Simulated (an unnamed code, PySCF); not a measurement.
Molecule: C2H3F2, charge 0, multiplicity 2. It need not be the lowest isomer of its formula. 
Structure (B3LYP-D3(BJ)/def2-TZVP (unnamed code) minimum search):
```
C
H 1 1.0886
H 1 1.0886 2 109.28
H 1 1.0975 2 108.78 3 118.64
C 1 1.4852 2 109.77 3 -120.43
F 5 1.3402 1 115.46 2 -55.25
F 5 1.3402 6 109.40 1 132.27
```
Charge 0, spin multiplicity 2.


Quantity: enthalpy of formation at 298 K (from the atomisation energy, B3LYP-D3(BJ)/def2-TZVP harmonic zero-point and thermal terms from PySCF, and the atoms' enthalpies of formation in the G2/97 table; no spin-orbit terms, and no core term in the frozen-core levels), in kJ/mol. Correlated levels leave the core frozen unless marked. Open shells are spin-unrestricted. Spin-orbit coupling is left out. Non-relativistic unless marked X2C. The coupled-cluster limit lacks core correlation, which all-electron functionals hold. CBS marks a two-point X^-3 extrapolation of the correlation energy; Hartree-Fock from the larger set (for Q and 5 zeta extrapolated as (X+1)exp(-9√X)).

```json
[
 {"level": "HF/aug-cc-pVQZ", "program": "unnamed code", "enthalpy of formation at 298 K (kJ/mol)": "421.9"},
 {"level": "BLYP-D3(BJ)/def2-TZVPD", "program": "unnamed code + dftd3", "enthalpy of formation at 298 K (kJ/mol)": "-319.8"},
 {"level": "PBE0/def2-TZVPD", "program": "unnamed code", "enthalpy of formation at 298 K (kJ/mol)": "-324.7"},
 {"level": "BHLYP-D3(BJ)/def2-TZVPD", "program": "unnamed code + dftd3", "enthalpy of formation at 298 K (kJ/mol)": "-199.9"},
 {"level": "r2SCAN0/def2-TZVPD", "program": "unnamed code", "enthalpy of formation at 298 K (kJ/mol)": "-273.1"},
 {"level": "B2PLYP-D4/def2-TZVPD", "program": "unnamed code + dftd4", "enthalpy of formation at 298 K (kJ/mol)": "-282.8"},
 {"level": "MP2/cc-pVDZ", "program": "unnamed code", "enthalpy of formation at 298 K (kJ/mol)": "-144.4"}
]
```

Q: Estimate the value at CCSD(T)/CBS(cc-pVQZ,cc-pV5Z) as computed with the unnamed code.

A: -295.7 kJ/mol, so MP2/cc-pVDZ differs from it by 151.3 kJ/mol.
